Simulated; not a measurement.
**The H2 molecule: revPBE0 at the revPBE geometry**

Aim: see what exact exchange does to the levels, and what it costs. Spin polarisation is left out. The cell comes from an earlier revPBE relaxation. revPBE is run first for comparison.

Program: an electronic-structure code. Level of theory: DFT, plane waves (420 eV) with PBE-made PAW files, scalar-relativistic; functionals as named at each step. These are calculated values, not measurements.

## (1) The system in its box

Periodic box: 12.0 × 12.3 × 12.6 Å.

As a file:

```xyz
2
Lattice="12.0000 0.0000 0.0000 0.0000 12.3000 0.0000 0.0000 0.0000 12.6000" Properties=species:S:1:pos:R:3 pbc="T T T"
H     6.0000    6.1500    5.9262
H     6.0000    6.1500    6.6738
```

## (2) revPBE single point

The run with revPBE.

Input file input.yaml:

```yaml
crystal:
  lattice:
    - [12.0, 0.0, 0.0]
    - [0.0, 12.3, 0.0]
    - [0.0, 0.0, 12.6]
  atoms:
    - { symbol: H, position: [0.5, 0.5, 0.4703332781] }
    - { symbol: H, position: [0.5, 0.5, 0.5296667219] }
hamiltonian:
  xc: revpbe
  pseudopotentials:
    kind: paw
    paw:
      H: "pseudopotentials/H.paw"
basis:
  ecutwfc: 420
  fft_grid_basis: typed
kpoints:
  mp_grid: { grid: [1, 1, 1], shift: [0, 0, 0] }
magnetization:
  spin_polarized: false
scf:
  occupations: { method: fermi_dirac, width: 0.01 }
```

What it wrote (excerpt; [...] marks lines left out):

```text
Warning: RAYON_NUM_THREADS=4 ignored (pool sized by the plan → 4); use --threads N
[...]
Pseudopotentials: kind: paw
Pseudopotential: H, paw, valence charge 1, recommended cutoff 420 eV (normal), <dir>
Functional definition: revPBE
[...]
Crystal: 2 atoms, lattice volume = 1859.760 Å³
Basis set: ecut = 420 eV, 36331 PW (Γ)
Bands: 5, of which v1, the nominal top of the filled ones, is band 1 counted from 1 (0 counted from 0)
Symmetry: 8 space group operations
Space group: Pmmm (ITA 47), of the structure as read, at distance tolerance 1.2e-4 Å
k-points: 1
[...]
SCF iter   1: F=—  HF=-32.028027 eV  |F-HF|=—  |Δ(HF+E_count)|=         —  Δρ=1.07e-4  dr2=1.61e-4  ethr=1.77e-3  ⟨swp⟩=8.0  Hψ=67  notcnv=0
[...]
SCF iter   6: F=-32.028647 eV  HF=-32.028647 eV  |F-HF|=5.40e-11  |Δ(HF+E_count)|=   2.50e-9  Δρ=1.78e-7  dr2=4.36e-10  ethr=9.66e-10  ⟨swp⟩=1.0  Hψ=13  notcnv=0
[...]
SCF converged after 6 iterations
Free energy (F): -32.028647 eV
[...]
E sigma→0 (E₀):  -32.028647 eV
Fermi energy:    -5.255978 eV
[...]
```

It took 1.4 s on 4 threads of an x86-64 CPU, shared host; peak memory 0.81 GiB.

## (3) revPBE0

The run with revPBE0.

Changes to input.yaml since step 2:

```diff
@@ -9,3 +9,3 @@
 hamiltonian:
-  xc: revpbe
+  xc: revpbe0
   pseudopotentials:
```

What it wrote (excerpt; [...] marks lines left out):

```text
Warning: RAYON_NUM_THREADS=4 ignored (pool sized by the plan → 4); use --threads N
[...]
[... 2 set-up lines as earlier in the session ...]
Functional definition: revPBE0
[...]
Crystal: 2 atoms, lattice volume = 1859.760 Å³
Basis set: ecut = 420 eV, 36331 PW (Γ)
Bands: 5, of which v1, the nominal top of the filled ones, is band 1 counted from 1 (0 counted from 0)
[... 2 set-up lines as earlier in the session ...]
k-points: 1
[...]
SCF iter   1: F=—  HF=-32.028037 eV  |F-HF|=—  |Δ(HF+E_count)|=         —  Δρ=1.10e-4  dr2=1.71e-4  ethr=1.77e-3  ⟨swp⟩=17.0  Hψ=51  notcnv=0
[...]
SCF 1 stopped early in 3 iterations: F = -32.028647 eV  dr2 = 3.83e-7
[...]
Frozen-core exchange: fock
[...]
SCF 2 stopped early in 5 iterations: F = -32.021377 eV  dr2 = 2.49e-7
hybrid outer 1: dexx = +2.872e-4 eV, tail = 7.19e-7 eV
[...]
Frozen-core exchange: fock
[...]
SCF iter   2: F=-32.021376 eV  HF=-32.021376 eV  |F-HF|=7.75e-11  |Δ(HF+E_count)|=   1.94e-8  Δρ=3.76e-7  dr2=5.27e-9  ethr=9.01e-11  ⟨swp⟩=3.0  Hψ=22  notcnv=0  defer=4
[...]
hybrid outer 2: dexx = +2.744e-8 eV, tail = 1.06e-8 eV, Δε = 1.47e-4 eV (about 2.06e-5 eV left of the loop's levels)
hybrid SCF converged: 2 outer / 7 inner (+3 warm-up), last move |dexx| = 2.74e-8 eV, tail = 1.06e-8 eV
Stability not checked: this state was not tested for a lower state beside it, because the functional holds exact exchange (a hybrid, or Hartree-Fock), whose exchange loop this test does not read (fock_operator; see scf.lower_state_search)
Free energy (F): -32.021376 eV
Frozen-core exchange: fock
[...]
E sigma→0 (E₀):  -32.021376 eV
Fermi energy:    -6.021292 eV
[...]
--- Band table (eV) ---
  k-point 0: bands = ["-11.9760", "-0.0666"]
  guard bands above this table: 3 of the run's 5 bands. The solve was not asked for them (output.publish_guard_bands: true or output.eigenvalues: true publishes all)
```

Wall time 3.2 s (4 threads of an x86-64 CPU, shared host); peak memory 0.93 GiB.

## (4) The functionals compared

| functional | gap between levels | Fermi energy (eV) | SCF cycles | exchange loops | CPU time |
| --- | --- | --- | --- | --- | --- |
| revPBE | 10.21 eV | -5.256 | 6 | - | 4 s |
| revPBE0 | 11.91 eV | -6.021 | 10 | 2 | 8.2 s |

## (5) Results

```
                             quantity     value
                          revPBE: gap  10.21 eV
                         revPBE0: gap  11.91 eV
  revPBE0: SCF cycles, exchange loops     10, 2
revPBE0: CPU time over that of revPBE         2
```

In words: The gap goes from 10.21 eV under revPBE to 11.91 eV under revPBE0. revPBE0 cost 2 times the CPU time of revPBE. The exchange operator of revPBE0 was renewed in 2 outer loops. The total energies in the logs cannot be compared from one functional to another.
